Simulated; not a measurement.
HgI₂ (Cmc2₁, No. 36), treated with PBE-D3(BJ) (plane waves, PAW).

Run with plane-wave cutoff 500 eV, scalar-relativistic PAW data made under PBE.

Computed at the level's own relaxed cell.

**Question.** Estimate the equilibrium volume per atom that the calculation returns.

**Answer.** 
- equilibrium volume per atom = 38.64 Å³/atom

Note: the volume lies 5 % below that of the published cell.

Spin–orbit coupling is not included; it can shift volumes and moduli of such heavy elements.

Static lattice: no zero-point or thermal effects.

It cost around 24 core-minutes (rough) of CPU time.
